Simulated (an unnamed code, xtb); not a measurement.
# C6H4: which of two isomers lies lower

Structure a: `C#C/C=C/C#C`, a singlet. Structure b: `C1=CC2=CC2=C1`, a singlet. Both are isolated molecules in the gas phase, relaxed with B3LYP-D3(BJ)/def2-SVP.

a (Å):

```yaml
atoms:
  - { symbol: C, position_ang: [1.8967, 0.8512, -0.4764] }
  - { symbol: C, position_ang: [-3.0418, 0.7081, -0.2555] }
  - { symbol: C, position_ang: [-0.5070, 0.9363, -0.9348] }
  - { symbol: C, position_ang: [0.5362, 0.7240, -0.0944] }
  - { symbol: C, position_ang: [3.0709, 0.9521, -0.7738] }
  - { symbol: C, position_ang: [-1.8676, 0.8091, -0.5528] }
  - { symbol: H, position_ang: [-4.0771, 0.6170, 0.0140] }
  - { symbol: H, position_ang: [0.3346, 0.4368, 0.9437] }
  - { symbol: H, position_ang: [-0.3055, 1.2236, -1.9729] }
  - { symbol: H, position_ang: [4.1062, 1.0431, -1.0433] }
```

b (Å):

```csv
atom,x (Å),y (Å),z (Å)
C,0.3924,1.6062,0.3878
C,-0.5780,2.3459,1.1068
C,-1.3577,1.4503,1.8214
C,-1.8336,0.2834,2.3145
C,-0.7911,0.0189,1.4932
C,0.2657,0.2145,0.6183
H,1.1480,2.0552,-0.2660
H,-0.6862,3.4306,1.0951
H,-2.5886,-0.1653,2.9682
H,0.8940,-0.5612,0.1802
```

Question: Which of the two would you expect CCSD(T)/def2-SVP + ΔMP2/def2-TZVPP electronic energies to favour?

Answer: Structure b; the calculation gives E(b) − E(a) = −9.9 kJ/mol.

The same difference at several levels:

```json
{"level": "B3LYP-D3(BJ)/def2-SVP", "geometry": "B3LYP-D3(BJ)/def2-SVP", "E(b) − E(a) (kJ/mol)": "−32.0", "departure from the last row (kJ/mol)": "−22.1", "job, with rough time for the two": "optimisation, 71 s"}
{"level": "HF/def2-SVP", "geometry": "B3LYP-D3(BJ)/def2-SVP", "E(b) − E(a) (kJ/mol)": "+23.3", "departure from the last row (kJ/mol)": "+33.2", "job, with rough time for the two": "part of the CCSD(T) run"}
{"level": "MP2/def2-SVP", "geometry": "B3LYP-D3(BJ)/def2-SVP", "E(b) − E(a) (kJ/mol)": "−30.7", "departure from the last row (kJ/mol)": "−20.8", "job, with rough time for the two": "part of the CCSD(T) run"}
{"level": "CCSD(T)/def2-SVP", "geometry": "B3LYP-D3(BJ)/def2-SVP", "E(b) − E(a) (kJ/mol)": "−10.0", "departure from the last row (kJ/mol)": "−0.1", "job, with rough time for the two": "single point"}
{"level": "CCSD(T)/def2-SVP + ΔMP2/def2-TZVPP", "geometry": "B3LYP-D3(BJ)/def2-SVP", "E(b) − E(a) (kJ/mol)": "−9.9", "departure from the last row (kJ/mol)": "", "job, with rough time for the two": "single point, 68 s"}
```

As drawn, b has 2 C=C, 2 C–C in place of 2 C≡C. Structure a has no ring, b a 3-membered ring and a 5-membered ring.

HF/def2-SVP puts the two in the other order. The largest departure from CCSD(T)/def2-SVP + ΔMP2/def2-TZVPP is that of HF/def2-SVP, 33.2 kJ/mol. Levels run at GFN2-xTB geometries aren't shown. The last row adds to CCSD(T) the change of the MP2 difference between the two basis sets, here +0.1 kJ/mol.

With harmonic frequencies from B3LYP-D3(BJ)/def2-SVP (ideal gas, rigid rotor, one conformer each, 298.15 K, 1 atm): on the last row, ΔE + ΔZPE = −1.4, ΔH = −6.2, ΔG = +3.8 kJ/mol. The free energy reverses the electronic order.

The correlated steps freeze 6 core orbitals. Run with the unnamed code; the last row on 2 threads of Intel(R) Xeon(R) Processor @ 2.50GHz (Skylake/Cascade Lake) on a shared host.

Timing: 14 timed runs behind this (inputs of 10 atoms) took 0.53 s to 4.2 min of wall time each (median 14 s), on 2 threads of Intel Xeon at 2.5 GHz (Skylake/Cascade Lake). The machines were shared, and the unnamed code was a development build.
